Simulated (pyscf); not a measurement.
## Addition across a multiple bond or ene-type step: `[SiH4]` + `[CH2]=[CH2]` -> `[CH3][CH2][SiH3]`

Gas phase, singlet surface, charge 0. Bonds broken: Si1–H2. Bonds formed: Si1–C6, H2–C7. Single points on ωB97X-D3(BJ)/def2-SVP structures (PySCF, gas phase). Correlated levels are frozen-core, on RHF or UHF. ΔMP2 is the change of the MP2 total energy from the triple- to the quadruple-zeta basis.

Transition state (Å):

```xyz
11

Si    -1.6468    -0.6331    -0.0040
H     -1.3138     0.0980     1.3906
H     -0.3119    -1.3181     0.1080
H     -2.7471     0.3745    -0.1980
H     -2.4711    -1.8766    -0.3233
C     -0.4046     1.0278    -0.7000
C     -0.4177     1.2600     0.6875
H      0.4927     0.6040    -1.1572
H     -1.0208     1.6562    -1.3476
H      0.4461     0.9790     1.2986
H     -1.0695     2.0325     1.1080
```

One imaginary mode, 1126i cm⁻¹; descent along it reached the two sides named, in the forms told below.

```tsv
bond	change	reactant side (Å)	saddle	product side
Si1–H2	breaks	1.490	1.609	2.8
Si1–C6	forms	3.6	2.188	1.884
H2–C7	forms	3.1	1.627	1.104
```

Electronic energies relative to the separated reactants (kcal/mol):

```csv
level,barrier,reaction energy,reverse barrier
ωB97X-D3(BJ)/def2-TZVP,48.9,-36.2,85.1
PBE/def2-TZVP,41.4,-32.6,74.0
r²SCAN/def2-TZVP,43.6,-34.2,77.8
B3LYP-D3(BJ)/def2-TZVP,50.3,-31.1,81.4
PBE0-D3(BJ)/def2-TZVP,43.1,-36.9,79.9
M06-2X/def2-TZVP,48.6,-33.7,82.4
ωB97M-D3(BJ)/def2-TZVP,49.4,-33.1,82.4
HF/def2-TZVP,74.1,-25.7,99.9
MP2/def2-QZVPP,49.3,-35.0,84.3
CCSD/def2-TZVPP,55.6,-31.5,87.1
CCSD(T)/def2-TZVPP,52.0,-31.6,83.6
CCSD(T)/def2-TZVPP + ΔMP2(QZVPP),51.6,-32.0,83.6
```

With CCSD(T)/def2-TZVPP + ΔMP2(QZVPP) energies and thermal terms (ideal gas, 1 atm, RRHO with modes under 100 cm⁻¹ raised to 100, one conformer, R ln 2 for rigid chiral ones), in kcal/mol:

| T (K) | ΔH‡ | ΔG‡ | ΔH | ΔG |
|---|---|---|---|---|
| 298 | 52.2 | 62.3 | -28.1 | -19.1 |
| 600 | 52.3 | 72.6 | -27.8 | -10.1 |
| 900 | 52.8 | 82.6 | -27.0 | -1.3 |
| 1200 | 53.5 | 92.5 | -26.1 | +7.1 |

On the product side the descent keeps Si1, C6, C7 and H2 in one plane and so ends in the form eclipsed about the C–C bond, which is no minimum but the top of the methyl rotation, 2.5 kcal/mol over the staggered minimum and 82.6 kcal/mol under the saddle at ωB97X-D3(BJ). H₃C–CH₂–SiH₃ lies 12.8 kcal/mol over its isomer H₃C–SiH₂–CH₃, and others may lie lower still (electronic energy, ωB97M-D3(BJ)). One saddle was located; it need not be the lowest between these sides. The CCSD(T) − MP2 part came from the unnamed code, without density fitting, on the same reference.
